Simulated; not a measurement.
The multiplicity was assumed; other spin states weren't computed. The geometry has S6 symmetry (within 0.05 Å) and had no frequency check at the DFT level, so a distortion to lower symmetry isn't ruled out.

B3LYP has the VWN-RPA correlation part, as in Gaussian. 

# H12O6Ti (charge +3), start 2 (charge 3, multiplicity 2)

The numbers are results of B3LYP-D3(BJ)/def2-TZVP // PBE-D3(BJ)/def2-SVP, not measurements.

highest occupied spin orbital: -20.15 eV
charge on the central atom (Mulliken): 1.34 e
total energy: -1307.3614 Ha
cost: roughly 2.5 core-minutes

```xyz
19

Ti    -0.0002    -0.0001     0.0003
O      2.0763     0.0491     0.0105
H      2.6395     0.8078     0.2995
H      2.7064    -0.6735    -0.2271
O     -2.0765    -0.0503    -0.0100
H     -2.6393    -0.8090    -0.2998
H     -2.7071     0.6713     0.2295
O      0.0123     2.0763    -0.0518
H     -0.2258     2.7080     0.6694
H      0.2996     2.6381    -0.8122
O     -0.0123    -2.0767     0.0512
H      0.2258    -2.7074    -0.6707
H     -0.3033    -2.6393     0.8095
O      0.0520    -0.0102     2.0766
H      0.8121    -0.2983     2.6384
H     -0.6687     0.2293     2.7081
O     -0.0512     0.0110    -2.0761
H     -0.8101     0.3009    -2.6384
H      0.6707    -0.2267    -2.7069
```
Charge +3, spin multiplicity 2.
